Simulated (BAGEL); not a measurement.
# RI-MP2/cc-pVDZ (density fitting with cc-pvqz-jkfit) run of C6H6 (Benzvalene)

What is the energy change on altering one bond length of C6H6 (Benzvalene) at RI-MP2/cc-pVDZ (density fitting with cc-pvqz-jkfit)? 

The results are computed with BAGEL 1.2.2.

2 further runs of the same task are left out: 2 set aside as unsound or not needed.

## Step 1: The structure to begin with

The species is C6H6 (12 atoms), meant as a singlet with charge 0. As SMILES, `C1=CC2C3C1C23`. The coordinates come from a PBE0-D4/def2-TZVP relaxation. This is one conformer, not always the lowest.

Bond lengths: C1–C2 1.331 Å, C2–C3 1.501 Å, C3–C4 1.516 Å, C1–C5 1.501 Å, C4–C5 1.516 Å, C3–C6 1.516 Å, C4–C6 1.439 Å, C5–C6 1.516 Å, C1–H7 1.080 Å, C2–H8 1.080 Å, C3–H9 1.083 Å, C4–H10 1.080 Å, C5–H11 1.083 Å, C6–H12 1.080 Å. Some angles: C1–C2–C3 105.5°, C2–C1–C5 105.5°, C2–C3–C4 108.7°, C2–C3–C6 108.7°, C4–C3–C6 56.7°, C3–C4–C5 89.5°, C3–C4–C6 61.7°, C5–C4–C6 61.7°, C1–C5–C4 108.7°, C1–C5–C6 108.7°.

## Step 2: The energy at RI-MP2/cc-pVDZ (density fitting with cc-pvqz-jkfit)

File input.json:

```json
{ "bagel" : [

{
  "title" : "molecule",
  "basis" : "cc-pvdz.json",
  "df_basis" : "cc-pvqz-jkfit",
  "angstrom" : true,
  "geometry" : [
    { "atom" : "C", "xyz" : [   -0.524790,   -1.200480,   -0.595490 ] },
    { "atom" : "C", "xyz" : [   -0.082000,   -1.277450,    0.657690 ] },
    { "atom" : "C", "xyz" : [    0.395270,    0.103330,    1.000410 ] },
    { "atom" : "C", "xyz" : [    0.887780,    0.776570,   -0.265960 ] },
    { "atom" : "C", "xyz" : [   -0.314560,    0.226720,   -1.008650 ] },
    { "atom" : "C", "xyz" : [   -0.425830,    1.110400,    0.218640 ] },
    { "atom" : "H", "xyz" : [   -0.950080,   -1.977870,   -1.213180 ] },
    { "atom" : "H", "xyz" : [   -0.056260,   -2.133250,    1.316240 ] },
    { "atom" : "H", "xyz" : [    0.817850,    0.372370,    1.960410 ] },
    { "atom" : "H", "xyz" : [    1.761520,    1.350110,   -0.539440 ] },
    { "atom" : "H", "xyz" : [   -0.576140,    0.614680,   -1.985180 ] },
    { "atom" : "H", "xyz" : [   -0.932760,    2.034850,    0.454530 ] }
  ]
},
{
  "title" : "hf"
},
{
  "title" : "mp2",
  "ncore" : 6
}

]}
```

The basis set cc-pVDZ is read from a file made from the Basis Set Exchange's data (not shown).

Launch:

```console
$ BAGEL_NUM_THREADS=1 BAGEL input.json > input.out
```

Output:

```text
* using 1 threads per process

  ===============================================================
  ===============================================================

  *** Geometry ***

  { "atom" : "C", "xyz" : [     -0.991709,     -2.268578,     -1.125313 ] },
  { "atom" : "C", "xyz" : [     -0.154958,     -2.414031,      1.242854 ] },
  { "atom" : "C", "xyz" : [      0.746952,      0.195265,      1.890501 ] },
  { "atom" : "C", "xyz" : [      1.677661,      1.467505,     -0.502592 ] },
  { "atom" : "C", "xyz" : [     -0.594432,      0.428439,     -1.906072 ] },
  { "atom" : "C", "xyz" : [     -0.804702,      2.098352,      0.413170 ] },
  { "atom" : "H", "xyz" : [     -1.795391,     -3.737633,     -2.292578 ] },
  { "atom" : "H", "xyz" : [     -0.106316,     -4.031258,      2.487333 ] },
  { "atom" : "H", "xyz" : [      1.545513,      0.703677,      3.704638 ] },
  { "atom" : "H", "xyz" : [      3.328790,      2.551338,     -1.019394 ] },
  { "atom" : "H", "xyz" : [     -1.088747,      1.161577,     -3.751447 ] },
  { "atom" : "H", "xyz" : [     -1.762661,      3.845309,      0.858937 ] },

  Number of auxiliary basis functions:      942

  Since a DF basis is specified, we compute 2- and 3-index integrals:
    o Being stored without compression. Storage requirement is 0.098 GB

  Number of basis functions:      114
  Number of electrons      :       42

    * METHOD: MOLECULE                             1.26

  *** RHF ***

  === Nuclear Repulsion ===
   215.3544894859

      * DIIS with orbital gradients will be used.

  === RHF iteration (cc-pvdz.json) ===
      0       -230.41502000          0.01291808           0.26
      1       -230.55843086          0.00698413           0.25
      2       -230.58670732          0.00159613           0.26
      3       -230.58924284          0.00025561           0.26
      4       -230.58930667          0.00008162           0.26
      5       -230.58931433          0.00001928           0.26
      6       -230.58931511          0.00000649           0.26
      7       -230.58931518          0.00000223           0.25
      8       -230.58931519          0.00000076           0.25
      9       -230.58931519          0.00000022           0.23
     10       -230.58931519          0.00000007           0.23
     11       -230.58931519          0.00000003           0.26
     12       -230.58931519          0.00000001           0.25
    * SCF iteration converged.

    * Permanent dipole moment:
           (   -0.081960,    -0.334112,     0.008437) a.u.

    * METHOD: HF                                   3.81

  *** RHF ***

  === Nuclear Repulsion ===
   215.3544894859

      * DIIS with orbital gradients will be used.

  === RHF iteration (cc-pvdz.json) ===
      0       -230.58931519          0.00000000           0.26
    * SCF iteration converged.

    * Permanent dipole moment:
           (   -0.081960,    -0.334112,     0.008437) a.u.

  === DF-MP2 calculation ===

    * freezing 6 orbitals
    * 3-index integral transformation done
    * assembly done

      MP2 correlation energy:   -0.7955071182      0.23

      MP2 total energy:       -231.3848223054

    * METHOD: MP2                                  0.79

  ===============================================================
```

Wall time 6 s (1 thread of Arm Neoverse V1, shared host); peak memory 0.28 GiB.

## Step 3: The distorted shape at the same level

File job.json:

```json
{ "bagel" : [

{
  "title" : "molecule",
  "basis" : "cc-pvdz.json",
  "df_basis" : "cc-pvqz-jkfit",
  "angstrom" : true,
  "geometry" : [
    { "atom" : "C", "xyz" : [   -0.786946,   -1.372564,   -0.513435 ] },
    { "atom" : "C", "xyz" : [   -0.344156,   -1.449534,    0.739745 ] },
    { "atom" : "C", "xyz" : [    0.133114,   -0.068754,    1.082465 ] },
    { "atom" : "C", "xyz" : [    0.625624,    0.604486,   -0.183905 ] },
    { "atom" : "C", "xyz" : [   -0.576716,    0.054636,   -0.926595 ] },
    { "atom" : "C", "xyz" : [   -0.687986,    0.938316,    0.300695 ] },
    { "atom" : "H", "xyz" : [   -1.212236,   -2.149954,   -1.131125 ] },
    { "atom" : "H", "xyz" : [   -0.318416,   -2.305334,    1.398295 ] },
    { "atom" : "H", "xyz" : [    0.555694,    0.200286,    2.042465 ] },
    { "atom" : "H", "xyz" : [    1.761520,    1.350110,   -0.539440 ] },
    { "atom" : "H", "xyz" : [   -0.838296,    0.442596,   -1.903125 ] },
    { "atom" : "H", "xyz" : [   -1.194916,    1.862766,    0.536585 ] }
  ]
},
{ "title" : "hf" },
{ "title" : "mp2", "ncore" : 6 }

]}
```

The basis set cc-pVDZ is read from a file made from the Basis Set Exchange's data (not shown).

Launch:

```console
$ BAGEL_NUM_THREADS=1 BAGEL job.json > job.out
```

Output:

```text
* using 1 threads per process

  ===============================================================
  ===============================================================

  *** Geometry ***

  { "atom" : "C", "xyz" : [     -1.487112,     -2.593770,     -0.970252 ] },
  { "atom" : "C", "xyz" : [     -0.650361,     -2.739222,      1.397915 ] },
  { "atom" : "C", "xyz" : [      0.251549,     -0.129926,      2.045562 ] },
  { "atom" : "C", "xyz" : [      1.182258,      1.142313,     -0.347530 ] },
  { "atom" : "C", "xyz" : [     -1.089835,      0.103247,     -1.751011 ] },
  { "atom" : "C", "xyz" : [     -1.300105,      1.773160,      0.568231 ] },
  { "atom" : "H", "xyz" : [     -2.290794,     -4.062824,     -2.137516 ] },
  { "atom" : "H", "xyz" : [     -0.601719,     -4.356450,      2.642395 ] },
  { "atom" : "H", "xyz" : [      1.050109,      0.378486,      3.859699 ] },
  { "atom" : "H", "xyz" : [      3.328790,      2.551338,     -1.019394 ] },
  { "atom" : "H", "xyz" : [     -1.584150,      0.836385,     -3.596385 ] },
  { "atom" : "H", "xyz" : [     -2.258064,      3.520118,      1.013999 ] },

  Number of auxiliary basis functions:      942

  Since a DF basis is specified, we compute 2- and 3-index integrals:
    o Being stored without compression. Storage requirement is 0.098 GB

  Number of basis functions:      114
  Number of electrons      :       42

    * METHOD: MOLECULE                             1.26

  *** RHF ***

  === Nuclear Repulsion ===
   214.0286698444

      * DIIS with orbital gradients will be used.

  === RHF iteration (cc-pvdz.json) ===
      0       -230.36551649          0.01296901           0.26
      1       -230.51029992          0.00734818           0.26
      2       -230.54295859          0.00165021           0.27
      3       -230.54594163          0.00029623           0.26
      4       -230.54603850          0.00010450           0.26
      5       -230.54605207          0.00002690           0.26
      6       -230.54605356          0.00001085           0.26
      7       -230.54605372          0.00000382           0.26
      8       -230.54605374          0.00000118           0.24
      9       -230.54605375          0.00000037           0.25
     10       -230.54605375          0.00000016           0.24
     11       -230.54605375          0.00000006           0.23
     12       -230.54605375          0.00000002           0.25
     13       -230.54605375          0.00000001           0.25
    * SCF iteration converged.

    * Permanent dipole moment:
           (    0.033723,    -0.272886,    -0.028676) a.u.

    * METHOD: HF                                   4.05

  *** RHF ***

  === Nuclear Repulsion ===
   214.0286698444

      * DIIS with orbital gradients will be used.

  === RHF iteration (cc-pvdz.json) ===
      0       -230.54605375          0.00000000           0.25
    * SCF iteration converged.

    * Permanent dipole moment:
           (    0.033724,    -0.272886,    -0.028676) a.u.

  === DF-MP2 calculation ===

    * freezing 6 orbitals
    * 3-index integral transformation done
    * assembly done

      MP2 correlation energy:   -0.8015622784      0.23

      MP2 total energy:       -231.3476160239

    * METHOD: MP2                                  0.78

  ===============================================================
```

Wall time 6.3 s (1 thread of Arm Neoverse V1, shared host); peak memory 0.28 GiB.

## Step 4: Outcome

Level: RI-MP2/cc-pVDZ (density fitting with cc-pvqz-jkfit), 6 core orbitals frozen.

| quantity | value |
| --- | --- |
| first shape: total energy | -231.38482 Eh |
| first shape: correlation energy (6 core orbitals frozen) | -795.5 mEh |
| distorted shape: total energy | -231.34762 Eh |
| distorted shape: correlation energy (6 core orbitals frozen) | -801.6 mEh |
| energy change with the C4–H10 bond stretched from 1.080 to 1.404 Å | 1.012 eV |

**Reading.** With the C4–H10 bond stretched from 1.080 to 1.404 Å the energy rises by 1.01 eV (23 kcal/mol). The first shape isn't relaxed at this level, so the change isn't measured from a minimum.
